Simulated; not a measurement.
C4H8O can be A, `C1CCOC1`, or B, `C=COCC`.

Gas-phase electronic energies from the program, PBE0-D4/def2-TZVP geometries. CBS: MP2 limit from def2 TZ/QZ plus the TZ coupled-cluster correction, frozen cores. DFT in def2-TZVPP. One conformer a species, not always the lowest.

A:

Z-matrix (Å, degrees):
```
C
C 1 1.521
C 1 1.523 2 101.4
H 1 1.091 2 112.8 3 121.9
H 1 1.094 2 110.5 3 -116.9
O 2 1.420 1 106.4 3 31.0
H 2 1.098 1 111.0 3 -87.9
H 2 1.093 1 113.1 3 150.4
C 3 1.520 1 101.3 2 -37.1
H 3 1.091 1 113.6 2 -158.5
H 3 1.094 1 110.3 2 79.8
H 9 1.093 3 113.2 1 151.1
H 9 1.099 3 110.9 1 -87.1
```

B:

```xyz
13

C    -1.1252   -0.8434    1.7159
C    -0.2760   -1.4009    0.8568
O     0.3712   -0.8196   -0.1666
C     0.1320    0.5600   -0.3712
C     0.9484    1.0084   -1.5541
H    -1.5602   -1.4616    2.4884
H    -1.4075    0.1997    1.6873
H    -0.0151   -2.4524    0.9160
H    -0.9399    0.7197   -0.5447
H     0.4082    1.1138    0.5351
H     2.0128    0.8496   -1.3721
H     0.6660    0.4548   -2.4514
H     0.7852    2.0720   -1.7394
```

Question: Which is lower in electronic energy at CCSD(T)/CBS, and by how much? (Best estimate.)

Answer: The calculation gave: A, by 11.3 kcal/mol.

Question: Give E(B) − E(A) in kcal/mol with BLYP-D4, MP2/def2-TZVPP, PBE0-D4, ωB97M-V, CCSD(T)/def2-TZVPP, B2PLYP, r2SCAN-D4. (Estimate.)

Answer: the program gave: BLYP-D4 5.2, MP2/def2-TZVPP 13.1, PBE0-D4 13.6, ωB97M-V 11.6, CCSD(T)/def2-TZVPP 11.6, B2PLYP 9.0, r2SCAN-D4 10.2. None reverses the order clearly.

Question: Does the order hold for the free energy at 298.15 K (harmonic terms from PBE0-D4)? (An estimate is asked.)

Answer: Computed: Yes: G(B) − G(A) = +8.5 kcal/mol, for one conformer each.

Largest T1 diagnostic: 0.012.

From r2SCAN to r2SCAN0 (25 % exact exchange), in def2-TZVPP and without D4, E(B) − E(A) moves by +2.6 kcal/mol. In def2-TZVPP, CCSD(T) changes the Hartree–Fock value by +2.1 kcal/mol (the triples alone add −0.6 kcal/mol) and MP2 changes it by +3.6 kcal/mol.

Wall-clock times of runs on species here (13 atoms): BLYP-D4/def2-TZVPP single point (2 runs), 2.2 to 2.3 s each; PBE0-D4/def2-TZVPP single point (2 runs), 2.7 s each; B97M-V/def2-TZVPP single point (2 runs), 9 to 9.5 s each; wB97M-V/def2-TZVPP single point (2 runs), 11 s each; PBE0-D4/def2-TZVP vibrational analysis (2 runs), 2.7 to 2.8 min each; CCSD(T)/def2-TZVPP single point (2 runs), 3.4 to 3.5 min each. They ran on 4 threads of Arm Neoverse V1. The hosts were shared, and the program was a development build.
